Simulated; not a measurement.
Input for the program: R-B97M-V/def2-TZVPPD on C2H4 (SMILES C=C). Files ending in .json are basis or fitting sets from the Basis Set Exchange.

Input:
```yaml
crystal:
  periodic: [false, false, false]
  atoms:
    - {symbol: C, position_ang: [0.65587892, 0.01106795, -0.00144994]}
    - {symbol: C, position_ang: [-0.66698897, 0.04372339, 0.08925288]}
    - {symbol: H, position_ang: [1.20531864, -0.92255132, 0.01977273]}
    - {symbol: H, position_ang: [1.24178992, 0.91583373, -0.11153000]}
    - {symbol: H, position_ang: [-1.21719402, 0.97657139, 0.05709584]}
    - {symbol: H, position_ang: [-1.25371187, -0.86180458, 0.18833972]}
basis:
  gaussian:
    orbitals: def2-TZVPPD.json
hamiltonian:
  xc: {name: B97M-V}
scf: {lower_state_search: off}
```

Output:

```
WARN dft: RAYON_NUM_THREADS=2 ignored (pool sized by the plan → 2); use --threads N
Functional definition: B97M-V
these checks for a lower state are left out or cut short: stability, starts, cluster_reference, orbital_swaps, neighbouring_geometries, increment
integrals: 0.03 GiB planned
584 factors; their error is unknown
mean field: 0.45 GiB planned
mean field evaluation 1: about -2133.5037 eV, gradient 4.8e1 eV
mean field evaluation 2: about -2129.2886 eV, gradient 6.1e1 eV
mean field evaluation 4: about -2139.3035 eV, gradient 4.9e-1 eV
mean field evaluation 8: about -2139.2853 eV, gradient 5.6e-1 eV
mean field evaluation 16: about -2139.2856 eV, gradient 1.3e-2 eV
mean field -2139.28564364 eV, -78.6172973439 hartree, gradient 6.1e-6 eV, S^2 0.000000; 0 other end points of the search recorded, 0 dependent functions left out
reference -2139.28568802 eV, -78.6172989748 hartree; 8, 8 occupied and 134, 134 virtual orbitals, 584 factors
Total energy: -2139.28568802 eV, -78.6172989748 hartree
Checks for a lower state left out: stability, starts, cluster_reference, orbital_swaps, neighbouring_geometries, increment
```

The run converged.

Cost: very roughly 1.3 core-seconds.
